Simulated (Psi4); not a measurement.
# UB2PLYP/def2-SVPD (density fitting for correlation) run of AlNH3O (SMILES [NH2][Al][OH])

What is the vertical ionisation energy of AlNH3O at UB2PLYP/def2-SVPD (density fitting for correlation)? 

The calculation is run with Psi4 1.11.

2 further runs of the same task are left out: 2 set aside as unsound or not needed. Runs told in other sessions of the task aren't counted.

## 1. The system as given

The species is AlNH3O (6 atoms), meant as a doublet with charge 0. As SMILES, `[NH2][Al][OH]`. The coordinates come from a PBE0-D4/def2-TZVP relaxation. This is one conformer, not always the lowest.

Bond lengths: N1–Al2 1.769 Å, Al2–O3 1.705 Å, N1–H4 1.009 Å, N1–H5 1.006 Å, O3–H6 0.956 Å. Angles: N1–Al2–O3 116.1°, Al2–N1–H4 124.1°, Al2–N1–H5 125.0°, Al2–O3–H6 122.8°, H4–N1–H5 110.9°.

## 2. The energy at UB2PLYP/def2-SVPD (density fitting for correlation)

Input file alh3no.inp:

```
memory 2200 mb

molecule mol {
  0 2
  N
  Al 1 1.769025
  O 2 1.705439 1 116.07671
  H 1 1.008658 2 124.12916 3 -0.00199
  H 1 1.006125 4 110.91983 2 179.99754
  H 3 0.95553 2 122.80363 1 -179.99891
  units angstrom
  symmetry c1
}

set {
  basis                def2-SVPD
  reference            uks
  puream               true
  e_convergence        1e-09
  d_convergence        1e-08
  scf_type             pk
  dft_radial_points    99
  dft_spherical_points 590
  num_frozen_docc      7
  maxiter              100
}

e, wfn = energy("b2plyp", return_wfn=True)
```

Run with:

```bash
$ psi4 alh3no.inp alh3no.out -n 1
```

alh3no.out:

```text
[...]
  Running in c1 symmetry.
[...]
  Nuclear repulsion =   93.731226671658803
[...]
  Multiplicity = 2
[...]
  Nalpha       = 16
  Nbeta        = 15
[...]
    Number of basis functions: 91
[...]
   @UKS iter   1:  -373.36751248851499   -5.02642e-01   1.00124e-02 ADIIS/DIIS
[...]
   @UKS iter  13:  -373.72302670055763   -7.27596e-12   5.11670e-09 DIIS
[...]
   @S^2 Observed:                7.518343130E-01
[...]
    Orbital Energies [Eh]
    ---------------------
    Alpha Occupied:
       1A    -57.054089     2A    -19.716801     3A    -14.815014
       4A     -4.452176     5A     -2.909898     6A     -2.909056
       7A     -2.905474     8A     -1.097067     9A     -0.933179
      10A     -0.581041    11A     -0.545485    12A     -0.484809
      13A     -0.432017    14A     -0.398789    15A     -0.320238
      16A     -0.245035
    Alpha Virtual:
      17A      0.022019    18A      0.034943    19A      0.047596
      20A      0.087863    21A      0.100245    22A      0.110816
      23A      0.125456    24A      0.139285    25A      0.145754
[...]
  @UKS Final Energy:  -373.72302670055763
   => Energetics <=
    Nuclear Repulsion Energy =             93.7312266716588027
    One-Electron Energy =                -703.5320430153947200
    Two-Electron Energy =                 252.9628320788216911
    DFT Exchange-Correlation Energy =     -16.8850424356433280
    Empirical Dispersion Energy =           0.0000000000000000
    VV10 Nonlocal Energy =                  0.0000000000000000
    Total Energy =                       -373.7230267005576252
  UHF NO Occupations:
  HONO-2 :   14  A 1.9997224
  HONO-1 :   15  A 1.9995330
[...]
 Multipole Moments:
 ------------------------------------------------------------------------------------
     Multipole            Electronic (a.u.)      Nuclear  (a.u.)        Total (a.u.)
 ------------------------------------------------------------------------------------
 L = 1.  Multiply by 2.5417464519 to convert [e a0] to [Debye]
 Dipole X            :         -0.0000098            0.0000230            0.0000132
 Dipole Y            :          1.1165024           -0.7350636            0.3814387
 Dipole Z            :          2.3773685           -2.2901287            0.0872398
 Magnitude           :                                                    0.3912880
[...]
```

Wall time 14 s (1 thread of AMD EPYC 9R45 (Zen 5), shared host); peak memory 1.1 GiB.

## 3. The singlet cation, same level

Input file run.py:

```python
import numpy as np
from ase.calculators.psi4 import Psi4
from ase import Atoms

a = Atoms(['N', 'Al', 'O', 'H', 'H', 'H'], positions=[
    [-0.923900, 0.240200, -0.760800],
    [0.595200, 0.601300, 0.070700],
    [1.194100, -0.618500, 1.101200],
    [-1.434300, -0.623600, -0.657200],
    [-1.394700, 0.861600, -1.396800],
    [2.005700, -0.525100, 1.596800],
])
calc = Psi4(atoms=a, method='b2plyp', basis='def2-SVPD', memory='2200MB', num_threads=1, charge=1, multiplicity=1, label='psi4-calc')
calc.psi4.set_options({'puream': True, 'e_convergence': 1e-09, 'd_convergence': 1e-08, 'scf_type': 'pk', 'dft_radial_points': 99, 'dft_spherical_points': 590, 'num_frozen_docc': 7})
a.calc = calc

print(f'energy: {a.get_potential_energy():.6f} eV')
```

Run with:

```bash
$ python run.py
```

psi4-calc.dat:

```text
[...]
  Running in c1 symmetry.
[...]
  Nuclear repulsion =   93.731213434316217
[...]
  Multiplicity = 1
[...]
  Nalpha       = 15
  Nbeta        = 15
[...]
    Number of basis functions: 91
[...]
   @RKS iter   1:  -373.09286676220756   -2.27996e-01   9.58988e-03 ADIIS/DIIS
[...]
   @RKS iter  11:  -373.43025393100419   -1.63709e-11   8.31496e-09 DIIS
[...]
    Orbital Energies [Eh]
    ---------------------
    Doubly Occupied:
       1A    -57.374277     2A    -19.959156     3A    -15.039983
       4A     -4.764340     5A     -3.222583     6A     -3.222128
       7A     -3.217110     8A     -1.325428     9A     -1.144782
      10A     -0.808262    11A     -0.754905    12A     -0.702108
      13A     -0.647171    14A     -0.627624    15A     -0.535222
[...]
  @RKS Final Energy:  -373.43025393100419
   => Energetics <=
    Nuclear Repulsion Energy =             93.7312134343162171
    One-Electron Energy =                -695.6191857822620932
    Two-Electron Energy =                 245.2091441428078724
    DFT Exchange-Correlation Energy =     -16.7514257258662198
    Empirical Dispersion Energy =           0.0000000000000000
    VV10 Nonlocal Energy =                  0.0000000000000000
    Total Energy =                       -373.4302539310041880
[...]
 Multipole Moments:
 ------------------------------------------------------------------------------------
     Multipole            Electronic (a.u.)      Nuclear  (a.u.)        Total (a.u.)
 ------------------------------------------------------------------------------------
 L = 1.  Multiply by 2.5417464519 to convert [e a0] to [Debye]
 Dipole X            :          2.7919639           -1.9880953            0.8038686
 Dipole Y            :          2.8864363           -1.1262401            1.7601962
 Dipole Z            :          0.3816102           -0.7510462           -0.3694360
 Magnitude           :                                                    1.9700199
[...]
```

The script printed:

```text
energy: -10165.521459 eV
```

It took 7.5 s on 1 thread of AMD EPYC 9R45 (Zen 5), shared host; peak memory 1.1 GiB.

## 4. Outcome

At UB2PLYP/def2-SVPD (density fitting for correlation), 7 core orbitals frozen:

| quantity | value |
| --- | --- |
| doublet AlNH3O: total energy | -373.86653 Eh |
| doublet AlNH3O: HOMO energy (SCF part's orbitals) (highest over α and β) | -6.67 eV |
| doublet AlNH3O: LUMO energy (SCF part's orbitals) (lowest over α and β) | -1.26 eV |
| doublet AlNH3O: ⟨S²⟩ | 0.752 |
| singlet cation: total energy | -373.57603 Eh |
| singlet cation: HOMO energy (SCF part's orbitals) | -14.56 eV |
| singlet cation: LUMO energy (SCF part's orbitals) | -9.12 eV |
| singlet cation: HOMO–LUMO gap (SCF part's orbitals) | 5.45 eV |
| vertical ionisation energy (to the singlet cation) | 7.905 eV |

What this shows: Removing an electron at fixed nuclei costs 7.91 eV (182 kcal/mol).
